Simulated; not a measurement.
Input for the program: R-PBE/def2-TZVPPD on CH3Cl (SMILES CCl) with ghost functions, monomers drawn apart or pushed together. Files ending in .json are basis or fitting sets from the Basis Set Exchange.

Input:
```yaml
crystal:
  periodic: [false, false, false]
  atoms:
    - {symbol: C, position_ang: [0.34650101, 0.20573793, 5.07703314]}
    - {symbol: Cl, position_ang: [-0.91286839, -1.06202371, 4.89326271]}
    - {symbol: H, position_ang: [-0.08539405, 1.03469245, 5.62960359]}
    - {symbol: H, position_ang: [1.18188999, -0.22309401, 5.62225138]}
    - {symbol: H, position_ang: [0.65218698, 0.51989025, 4.08396225]}
basis:
  gaussian:
    orbitals: def2-TZVPPD.json
    ghost_atoms:
      - {symbol: C, position_ang: [0.54158541, -0.47513715, 0.21440206]}
      - {symbol: C, position_ang: [-0.39644416, 0.46075376, 0.22515610]}
      - {symbol: H, position_ang: [0.53829570, -1.28306080, 0.93615322]}
      - {symbol: H, position_ang: [1.34178418, -0.47278051, -0.51613677]}
      - {symbol: H, position_ang: [-0.40370765, 1.26947999, -0.49598543]}
      - {symbol: H, position_ang: [-1.19576630, 0.44792732, 0.95627562]}
hamiltonian:
  xc: {name: PBE}
scf: {lower_state_search: off}
```

It printed:

```
WARN dft: RAYON_NUM_THREADS=1 ignored (pool sized by the plan → 1); use --threads N
Functional definition: PBE
these checks for a lower state are left out or cut short: stability, starts, cluster_reference, orbital_swaps, neighbouring_geometries, increment
integrals: 0.18 GiB planned
1195 factors; their error is unknown
mean field: 1.30 GiB planned
mean field evaluation 1: about -13596.8594 eV, gradient 5.1e1 eV
mean field evaluation 2: about -13587.2004 eV, gradient 7.5e1 eV
mean field evaluation 4: about -13602.7609 eV, gradient 3.4e0 eV
mean field evaluation 8: about -13602.7842 eV, gradient 3.1e-2 eV
mean field evaluation 16: about -13602.7629 eV, gradient 1.5e-5 eV
mean field -13602.76292286 eV, -499.8923171313 hartree, gradient 6.4e-6 eV, S^2 0.000000; 0 other end points of the search recorded, 0 dependent functions left out
reference -13602.76297436 eV, -499.8923190239 hartree; 13, 13 occupied and 268, 268 virtual orbitals, 1195 factors
Total energy: -13602.76297436 eV, -499.8923190239 hartree
Checks for a lower state left out: stability, starts, cluster_reference, orbital_swaps, neighbouring_geometries, increment
```

The run converged.

Cost: roughly 4 core-seconds.
